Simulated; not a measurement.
Input (FCI/STO-3G):

Input:
```yaml
crystal:
  periodic: [false, false, false]
  atoms:
    - {symbol: N, position_ang: [-1.17990933, -0.14325443, -0.00489813]}
    - {symbol: N, position_ang: [-0.09167394, 0.33877156, 0.01039406]}
    - {symbol: O, position_ang: [1.11263537, -0.17107749, -0.00480894]}
basis:
  gaussian:
    orbitals: STO-3G
total_charge: -1
magnetization: {spin_polarized: true, initial_magnetization: 1}
correlation: {method: fci, electrons: outside_noble_gas}
```

End of the output:

```
WARN dft: RAYON_NUM_THREADS=1 ignored (pool sized by the plan → 1); use --threads N
Functional definition: HF
integrals: 0.00 GiB planned
250 factors; integrals over basis functions are off by at most 3.3e-8 eV
mean field: 0.04 GiB planned
mean field evaluation 1: about -4922.7178 eV, gradient 2.5e1 eV
mean field evaluation 2: about -4922.8401 eV, gradient 2.6e1 eV
mean field evaluation 4: about -4926.4685 eV, gradient 2.5e0 eV
mean field evaluation 8: about -4926.6651 eV, gradient 7.0e-1 eV
mean field evaluation 16: about -4926.8881 eV, gradient 2.1e-3 eV
mean field evaluation 32: about -4914.5523 eV, gradient 2.4e1 eV
mean field evaluation 64: about -4926.4974 eV, gradient 1.6e0 eV
mean field evaluation 96: about -4925.2845 eV, gradient 4.3e-4 eV
mean field -4926.88469685 eV, -181.0596730469 hartree, gradient 2.3e-6 eV, S^2 1.070685; 9 other end points of the search recorded, 0 dependent functions left out
determinant -4926.88469685 eV, -181.0596730469 hartree, with singles and doubles -4931.31930571 eV, -181.2226419165 hartree
determinant -4925.28552463 eV, -181.0009045517 hartree, with singles and doubles -4928.87707150 eV, -181.1328914649 hartree
determinant -4924.80774434 eV, -180.9833464501 hartree, with singles and doubles -4928.20224636 eV, -181.1080920984 hartree
determinant -4923.85663862 eV, -180.9483939594 hartree, with singles and doubles -4926.74700481 eV, -181.0546129578 hartree
3 core orbitals not correlated
reference -4926.55647465 eV, -181.0476111036 hartree; 9, 8 occupied and 3, 4 virtual orbitals, 250 factors
configuration interaction: 0.05 GiB planned
state -4931.68968517 eV, -181.2362531106 hartree
Total energy: -4931.68968517 eV, -181.2362531106 hartree
```

The determinant is spin-contaminated: <S^2> is 1.07 against 0.75 for a pure state.
